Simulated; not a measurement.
## B$_{2}$H, doublet: the ladder up to full CI

Geometry: a point of a breathe scan, not a stationary point.

```xyz
3

B     0.0000    0.0000    0.2266
B     0.0000    0.0000   -2.7716
H     0.0000    0.0000    2.5450
```

Basis 6-31G. Correlated methods freeze the noble-gas cores, which leaves 7 electrons in 18 orbitals. R marks a restricted (for open shells ROHF) determinant. Active spaces: valence = (7e, 9o) chosen from the atoms' valence shells; pair = (3e, 3o) about the gap.

Full CI is exact within this basis and frozen core; it isn't the basis-set limit.

For open shells CISD and CISDTQ are restricted-active-space CI with the open shells as a complete middle space.

```
UHF ⟨S²⟩                          : 1.528
T1 diagnostic (RCCSD)             : 0.0394
largest doubles amplitude (RCCSD) : 0.273
T1 diagnostic (UCCSD)             : 0.1044
```

Problem. From what is known of these methods and the diagnostics, rank them by the size of their error in total energy against full CI in 6-31G, smallest first (an estimate: the text doesn't fix the numbers).
A. CASSCF (pair space)
B. RMP2
C. NEVPT2 (valence space)
D. CISDTQ
E. RCCSD

Solution. D (3.8 kJ/mol), E (13.7 kJ/mol), C (20.3 kJ/mol), B (175.4 kJ/mol), A (244.3 kJ/mol).

All errors are against full CI in 6-31G. Within each family the higher level lies nearer, as is usual though not guaranteed.

The full-CI state has the irrep B1 of C2v, in the program's axes (one component, if the state is degenerate).

Natural occupations of full CI about the gap: 1.896 1.874 1.699 0.956 0.265 0.092 0.085 0.056 0.052 0.008; effectively unpaired electrons, Σ n²(2−n)², 1.64.

Time and hardware: 25 timed runs behind this (inputs of 3 atoms) took 0.6 to 47 s of wall time each (median 4.2 s), on one thread of Arm Neoverse V1. Launch command: `dft run in.yaml --threads 1 --pin off --events-out ev --progress --plain --max-ram 2393MiB`. The hosts were shared, so the times are rough. The program was a development build.
